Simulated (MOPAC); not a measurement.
# C4H4 (SMILES C#CC=C) at MNDO

What is the vertical ionisation energy of C4H4 at MNDO? 

The calculation is run with MOPAC 23.2.5.

2 further runs of the same task are left out: 2 set aside as unsound or not needed.

### 1 The system as given

C4H4: 8 atoms, total charge 0, spin state singlet. As SMILES, `C#CC=C`. Geometry: optimised at MNDO.

Bond lengths: C1–C2 1.198 Å, C2–C3 1.417 Å, C3–C4 1.345 Å, C1–H5 1.050 Å, C3–H6 1.097 Å, C4–H7 1.089 Å, C4–H8 1.088 Å. Angles: C1–C2–C3 178.9°, C2–C3–C4 125.5°, C2–C1–H5 179.9°, C2–C3–H6 114.5°, C4–C3–H6 120.1°, C3–C4–H7 122.2°, C3–C4–H8 124.0°, H7–C4–H8 113.8°.

### 2 Vibrational wavenumbers at MNDO

input.mop reads:

```
MNDO FORCE THERMO(298,398,100) THREADS=1 AUX(PRECISION=6)
C4H4 frequencies

C     -1.089693 1     1.582125 1    -0.896857 1
C     -0.342648 1     0.842268 1    -0.321632 1
C      0.555428 1    -0.011213 1     0.366172 1
C      0.460804 1    -1.350907 1     0.435257 1
H     -1.745301 1     2.229608 1    -1.401329 1
H      1.380798 1     0.507932 1     0.869081 1
H      1.183358 1    -1.956450 1     0.980484 1
H     -0.329238 1    -1.931040 1    -0.037947 1
```

Run with:

```bash
mopac input.mop
```

input.out:

```text
MOPAC v23.2.5
MNDO CALCULATION RESULTS
[...]
           Empirical Formula: C4 H4  =     8 atoms
      MOLECULAR POINT GROUP   :   Cs
[...]
 DIPOLE           X         Y         Z       TOTAL
 POINT-CHG.     0.083    -0.129    -0.001     0.153
 HYBRID        -0.130     0.030     0.000     0.134
 SUM           -0.047    -0.099    -0.000     0.109
          GRADIENT NORM =   0.20761
[...]
          ZERO POINT ENERGY      41.166 KCAL/MOL
[...]
 FREQUENCY           257.77         C 3 -- C 4         +29.2% (261.8%)      0.0%
[...]
 FREQUENCY           365.93         C 1 -- C 2         +33.2% (111.2%)      0.0%
[...]
 FREQUENCY          3361.84         C 3 -- H 6         +90.4% ( 96.2%)    100.0%
[...]
 FREQUENCY          3401.34         C 4 -- H 7         +51.8% ( 73.7%)     98.2%
[...]
 FREQUENCY          3432.38         C 4 -- H 8         +55.0% ( 73.5%)     96.7%
[...]
 FREQUENCY          3681.96         C 1 -- H 5         +96.4% ( 99.7%)    100.0%
[...]
   TEMP. (K)   PARTITION FUNCTION   H.O.F.    ENTHALPY  HEAT CAPACITY ENTROPY
                                   KCAL/MOL   CAL/MOLE    CAL/K/MOL  CAL/K/MOL
 298.00  VIB.     0.1964D+01                   841.1207     7.6865     4.1642
         ROT.     0.2672D+05                   888.2803     2.9808    23.2364
         INT.     0.5248D+05                  1729.4010    10.6673    27.4006
         TRA.     0.3633D+27                  1480.4672     4.9680    37.7709
         TOT.                       65.531    3209.8682    15.6353    65.1714
 298.00  VIB.     0.1964D+01                   841.1207     7.6865     4.1642
         ROT.     0.2672D+05                   888.2803     2.9808    23.2364
[...]
           FORCE CONSTANT IN CARTESIAN COORDINATES (Millidynes/A)
    ATOM   CHEMICAL       X               Y               Z
   NUMBER   SYMBOL  FORCE CONSTANT  FORCE CONSTANT  FORCE CONSTANT
      1       C       24.650637        1.325458        1.323413
      2       C       25.202044        1.937629        1.483872
      3       C       13.255654       12.703433        2.465580
      4       C       11.637777       13.112206        2.265354
      5       H        7.348799        0.388502        0.384177
      6       H        1.773710        5.451577        0.385184
      7       H        6.431004        0.862038        0.378411
      8       H        1.427674        5.876772        0.378987
[...]
 * JOB ENDED NORMALLY *
[...]
```

Run time: 0.1 s. Hardware: 1 thread of Arm Neoverse N1, shared host.

### 3 The doublet cation: a single-point energy at MNDO

run.mop reads:

```
MNDO DISP 1SCF DOUBLET CHARGE=1 AUX(PRECISION=6) THREADS=1
C4H4 charge 1

C     -1.089693 1     1.582125 1    -0.896857 1
C     -0.342648 1     0.842268 1    -0.321632 1
C      0.555428 1    -0.011213 1     0.366172 1
C      0.460804 1    -1.350907 1     0.435257 1
H     -1.745301 1     2.229608 1    -1.401329 1
H      1.380798 1     0.507932 1     0.869081 1
H      1.183358 1    -1.956450 1     0.980484 1
H     -0.329238 1    -1.931040 1    -0.037947 1
```

Run with:

```bash
mopac run.mop
```

run.out, cut to the lines that bear on the results:

```text
MOPAC v23.2.5
MNDO CALCULATION RESULTS
[...]
           Empirical Formula: C4 H4  =     8 atoms
      MOLECULAR POINT GROUP   :   Cs
[...]
     SCF FIELD WAS ACHIEVED
[...]
                              SUM =        275.71029 KCAL/MOL = FINAL HEAT OF FORMATION
          TOTAL ENERGY            =       -556.35099 EV
          ELECTRONIC ENERGY       =      -1617.30012 EV
          CORE-CORE REPULSION     =       1060.94913 EV
          COSMO AREA              =        103.13 SQUARE ANGSTROMS
          COSMO VOLUME            =         84.94 CUBIC ANGSTROMS
          IONIZATION POTENTIAL    =         16.472473 EV
          ALPHA SOMO LUMO (EV)    =        -16.472 -6.587
          BETA  SOMO LUMO (EV)    =        -16.870 -8.735
          NO. OF ALPHA ELECTRONS  =         10
          NO. OF BETA  ELECTRONS  =          9
          MOLECULAR WEIGHT        =         52.0756         POINT GROUP:  Cs
[...]
              NET ATOMIC CHARGES AND DIPOLE CONTRIBUTIONS
  ATOM NO.   TYPE          CHARGE      No. of ELECS.   s-Pop       p-Pop
    1          C           0.232911        3.7671     1.24802     2.51907
    2          C          -0.202527        4.2025     1.19278     3.00975
    3          C           0.224459        3.7755     1.20036     2.57518
    4          C           0.197878        3.8021     1.26087     2.54125
    5          H           0.207669        0.7923     0.79233
    6          H           0.122040        0.8780     0.87796
    7          H           0.112046        0.8880     0.88795
    8          H           0.105525        0.8945     0.89448
 DIPOLE           X         Y         Z       TOTAL
 POINT-CHG.     0.105    -0.925     0.162     0.945
 HYBRID        -0.011     0.062    -0.013     0.064
 SUM            0.094    -0.864     0.149     0.882
[...]
                    (S**2)  =    0.802965
[...]
 * JOB ENDED NORMALLY *
[...]
```

It took 0.04 s on 1 thread of Arm Neoverse N1, shared host.

### 4 Summary of results

At MNDO:

```
                                          quantity           value
                    run 2, MNDO: heat of formation   65.5 kcal/mol
           run 2, MNDO: lowest harmonic wavenumber        258 cm⁻¹
          run 2, MNDO: highest harmonic wavenumber       3682 cm⁻¹
                    run 2, MNDO: zero-point energy    172.2 kJ/mol
                      doublet cation: total energy    -20.44552 Eh
        doublet cation: HOMO energy (over α and β)       -16.47 eV
        doublet cation: LUMO energy (over α and β)        -8.73 eV
                 doublet cation: heat of formation  275.7 kcal/mol
                              doublet cation: ⟨S²⟩           0.803
vertical ionisation energy (to the doublet cation)        9.114 eV
```

In words: The vertical ionisation energy comes to 9.11 eV (210 kcal/mol). All 18 modes (run 2, MNDO) are real, so the shape is a minimum at this level.
